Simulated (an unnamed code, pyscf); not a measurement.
H₃C–CH₂–OH₂⁺ (SMILES CC[OH2+]) → H₃O⁺ (SMILES [OH3+]) + H₂C=CH₂ (SMILES C=C), an elimination on the singlet surface: C–O, C–H broken, H–O formed. Single points on ωB97X-D3(BJ)/def2-SVP structures (PySCF, gas phase). Wave-function energies: unnamed code, frozen core, RHF or UHF references. In kcal/mol, from the reactant's lowest minimum found.

Cost: rough CPU time of the saddle's run relative to CCSD(T)/cc-pV(D+d)Z, from one job on a shared machine, with the HF step and its search for lower states.

| level | barrier | reaction energy | cost |
|---|---|---|---|
| PBE/def2-TZVP | 23.37 | +36.81 | – |
| ωB97M-D3(BJ)/def2-TZVP | 23.82 | +36.64 | – |
| CCSD(T)/cc-pV(D+d)Z | 26.59 | +34.21 | 1 |
| CCSDT(Q)/cc-pV(D+d)Z | 26.43 | +34.07 | 200 |
| CCSD(T)/cc-pV(T+d)Z | 26.06 | +34.62 | 17 |
| CCSD(T)/cc-pV(Q+d)Z | 25.46 | +34.69 | – |

In cc-pV(D+d)Z, going from CCSD(T) to CCSDT(Q) shifts the barrier by -0.16 and the reaction energy by -0.14 kcal/mol. With HF in the quadruple-zeta basis and the correlation energy extrapolated as X⁻³ from X = 3, 4, CCSD(T) gives 25.14 and +34.91; adding the double-zeta shift gives ΔE‡ = 24.99 and ΔE = +34.77 kcal/mol, without core correlation, relativity or geometry relaxation at these levels. On the reactant side the descent stops at a strained geometry of the same ion, probably eclipsed or not fully relaxed rather than a separate stable conformer, 4.45 kcal/mol over the lowest minimum found and 20.87 kcal/mol under the saddle at ωB97X-D3(BJ)/def2-TZVP. On the product side the descent ends in a bound adduct, 22.29 kcal/mol under the separated species and 8.03 kcal/mol under the saddle at ωB97X-D3(BJ)/def2-TZVP. At every level in the table the saddle lies under the separated products, which points to a path from their complex (located at ωB97X-D3(BJ) alone), and parting the products costs more than the saddle. This saddle turned up in a search for another step; its sides and bond changes are read from the two ends of the descent. This is the saddle that the search found; another between the same sides may lie lower.
